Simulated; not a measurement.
Enthalpy of formation (eV/atom) of solids drawn from the class of intermetallic compounds, at two levels: PBE (PAW), and PBE0 (PAW).

```
solid                      PBE    PBE0  shift (eV/atom)
----------------------  ------  ------  ---------------
L1₂ (Cu3Au-type) Ni3Fe  -0.089  -0.274           -0.185
L1₂ (Cu3Au-type) Al3Sc  -0.454  -0.527           -0.073
antifluorite Mg2Ge      -0.276  -0.330           -0.054
fluorite AuAl2          -0.434  -0.464           -0.030
fluorite PtAl2          -0.883  -1.015           -0.132
L1₂ (Cu3Au-type) Ni3Al  -0.429  -0.499           -0.070
L1₀ (CuAu-type) FePt    -0.229  -0.549           -0.320
antifluorite Mg2Sn      -0.205  -0.293           -0.088
CsCl-type PdIn          -0.486  -0.757           -0.271
```

The shifts run from -0.320 eV/atom to -0.030 eV/atom, with a median of -0.088 eV/atom.

Over all 9 rows PBE0 is the larger in 0.

Run without spin polarisation: L1₂ (Cu3Au-type) Al3Sc, antifluorite Mg2Ge, fluorite AuAl2, fluorite PtAl2, antifluorite Mg2Sn, CsCl-type PdIn. A magnetic state wasn't tried for L1₂ (Cu3Au-type) Al3Sc, fluorite PtAl2, CsCl-type PdIn with meta-GGA or hybrid levels, which favour moments.

Density-functional runs with spin start from parallel moments for L1₂ (Cu3Au-type) Ni3Fe, parallel moments for L1₂ (Cu3Au-type) Ni3Al, parallel moments for L1₀ (CuAu-type) FePt.

Spin–orbit coupling is left out, also for the solids with elements from indium on (fluorite AuAl2, fluorite PtAl2, L1₀ (CuAu-type) FePt, antifluorite Mg2Sn, CsCl-type PdIn); its size isn't shown.

The solid named is at each level's own relaxed cell; a reference phase can be a single point on another level's cell. The program's density-functional and Hartree–Fock values are scalar-relativistic unless marked +SOC, with PAW data made under PBE.
